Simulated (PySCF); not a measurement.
**Where the electron goes**

Species: C5H7F.
Z-matrix (Å and degrees, PBE0-D3(BJ)/def2-SVP geometry), rows numbered from 1:
```
C 
C   1  1.4921
C   2  1.3264  1  124.76
C   3  1.4727  2  148.13  1     4.00
C   3  1.4544  2  149.46  1   177.80
F   5  1.3592  3  119.90  4   107.39
H   1  1.0991  2  111.48  3    -0.21
H   1  1.1027  2  111.02  3  -121.12
H   1  1.1028  2  110.95  3   120.75
H   2  1.0969  1  117.29  3   179.54
H   4  1.0968  3  116.95  5  -105.25
H   4  1.0967  3  121.02  5   106.53
H   5  1.0971  3  120.13  4  -107.54
```

Theory: PySCF 2.14.0, density-fitted response routines, TDDFT CAM-B3LYP/def2-SVPD, vertical, gas phase, core orbitals frozen in the response.

Kohn–Sham orbitals with the atoms that hold most of them (Löwdin shares over 4%, at most four atoms; ? is withheld):

```
orbital  ε (eV)                             atoms
 HOMO-3  -12.05     C1 31%, H7 18%, C2 15%, F6 9%
 HOMO-2  -10.14    C4 34%, C5 18%, F6 16%, C3 13%
 HOMO-1   -9.73    C3 24%, C5 23%, F6 17%, C4 12%
   HOMO   -8.74                                 ?
   LUMO    0.76                                 ?
 LUMO+1    1.43     C1 24%, C2 13%, C4 12%, H9 9%
 LUMO+2    2.02  C5 19%, H13 12%, C1 11%, H10 10%
```

(1) Give the leading atoms of the LUMO.

(2) Give the leading atoms of the HOMO.

(3) The HOMO–LUMO gap is 9.50 eV. Where does the response calculation put the lowest singlet, and from which orbitals?

(4) Give energy, strength and leading configuration of S1 and S4, and follow the Löwdin shares of the leading atoms from the occupied to the empty orbital.

Answers

(1) C2 (bonded to 2 C and H) 25%; C3 (bonded to 3 C) 21%; C5 (bonded to 2 C, F and H) 11%; C4 (bonded to 2 C and 2 H) 8%.

(2) C3 (bonded to 3 C) 34%; C2 (bonded to 2 C and H) 32%; C1 (bonded to C and 3 H) 8%; C4 (bonded to 2 C and 2 H) 7%.

(3) S1 is at 6.44 eV (f = 0.0022), 3.07 eV below the gap, made of HOMO-1→LUMO (93%). Its leading pair isn't HOMO and LUMO; the energies of that pair differ by 10.48 eV. 

(4) 
- S1 (6.44 eV, f 0.0022), HOMO-1→LUMO (93%): C3 24% → 21%, C5 23% → 11%, C2 at most 13% → 25%
- S4 (7.24 eV, f 0.079), HOMO→LUMO+1 (83%): C3 34% → at most 9%, C2 32% → 13%, C1 8% → 24%

Löwdin shares depend on the basis, the more so with diffuse functions.

On x86-64 server, one thread (shared host), this took 18 s wall.
